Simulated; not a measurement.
We consider bcc Cs, described by LC-ωPBE (PAW).

From the output:

```
WARN output.stress: scf.exx.energy_threshold = 1e-6 eV is looser than the 1e-8 eV advised for a stress under a hybrid functional (1e-8 eV for each atom of the …
Crystal: 1 atoms, lattice volume = 129.427 Å³
Basis set: ecut = 460 eV, 2899 PW (Γ), exchange–correlation on 80×80×80 points (8 copies of the dense FFT grid, shifted against one another)
Bands: 9, of which v1, the nominal top of the filled ones, is band 5 counted from 1 (4 counted from 0)
Symmetry: 48 space group operations
Space group: Im-3m (ITA 229), of the structure as read, at distance tolerance 5.1e-5 Å
k-points: 29 of 512
SCF iter   1: F=—  HF=-5670.758765 eV  |F-HF|=—  |Δ(HF+E_count)|=         —  Δρ=3.33e-4  dr2=1.41e-4
SCF iter   2: F=—  HF=-5670.759225 eV  |F-HF|=—  |Δ(HF+E_count)|=   4.60e-4  Δρ=2.06e-4  dr2=7.06e-5
  ...
SCF 1 converged in 8 iterations: F = -5670.759330 eV  dr2 = 4.45e-12
Crystal: 1 atoms, lattice volume = 129.427 Å³
Initial density: handed on by an earlier stage of this run
Functional: x = pbe(κ = 0.804, μ = 0.2195149727645171) + 1 (exact − pbe) at long range (ω = 0.7558904498503081 Å⁻¹), c = pbe(β = 0.06672455060314922)
SCF 2 converged in 6 iterations: F = -5668.488165 eV  dr2 = 7.46e-11
Crystal: 1 atoms, lattice volume = 129.427 Å³
SCF 3 converged in 7 iterations: F = -5668.523095 eV  dr2 = 7.96e-12
Crystal: 1 atoms, lattice volume = 129.427 Å³
Crystal: 1 atoms, lattice volume = 129.427 Å³
SCF 5 converged in 8 iterations: F = -5668.525505 eV  dr2 = 3.19e-11
Crystal: 1 atoms, lattice volume = 129.427 Å³
SCF iter   1: F=—  HF=-5668.525505 eV  |F-HF|=—  |Δ(HF+E_count)|=         —  Δρ=1.19e-7  dr2=3.52e-11
SCF iter   2: F=-5668.525505 eV  HF=-5668.525505 eV  |F-HF|=7.28e-12  |Δ(HF+E_count)|=  2.18e-11  Δρ=6.38e-8  dr2=8.43e-12
SCF 6 converged in 2 iterations: F = -5668.525505 eV  dr2 = 8.43e-12
Free energy (F): -5668.525505 eV
Internal energy: -5668.521580 eV  (E = F + TS)
E sigma→0 (E₀):  -5668.523543 eV
Fermi energy:    2.285856 eV
--- Stress (GPa, compression-positive) ---
        0.076306      -0.000000       0.000000
       -0.000000       0.076306       0.000000
        0.000000       0.000000       0.076306
  P = ⅓ Tr σ = 0.0763 GPa (0.763 kbar)
```

**Question.** Write an input file that could have produced this run (the log leaves some choices open).

**Answer.** This is not unique; one that fits is 
Input:
```yaml
crystal:
  lattice:
    - [-3.1865538085, 3.1865538085, 3.1865538085]
    - [3.1865538085, -3.1865538085, 3.1865538085]
    - [3.1865538085, 3.1865538085, -3.1865538085]
  atoms:
    - { symbol: Cs, position: [0.0, 0.0, 0.0] }
basis:
  ecutwfc: 460
  ecutrho_ratio: 4
  xc_grid: 2
kpoints:
  mp_grid: { grid: [8, 8, 8] }
hamiltonian:
  xc: lc_wpbe
  dispersion: none
  pseudopotentials: { kind: paw }
scf:
  occupations: { method: fermi_dirac, width: 0.05 }
  convergence: { dr2_threshold: 0.0000000001 }
output:
  forces: false
  stress: true
  eigenvalues: true
```

The PAW data were made under PBE. LC-ωPBE keeps full, unscreened exact exchange at long range, which is unsuited to metals such as Cs: it wrongly suppresses the density of states at the Fermi level.

Note: the cell is over a tenth larger in volume than the published one, and was held fixed here. The pressure is still slightly positive (compressive), so at these settings the level would expand it further. Note: the run warned that the count of filled bands differs between k points.

Cost on a shared machine: very roughly 9 core-minutes.
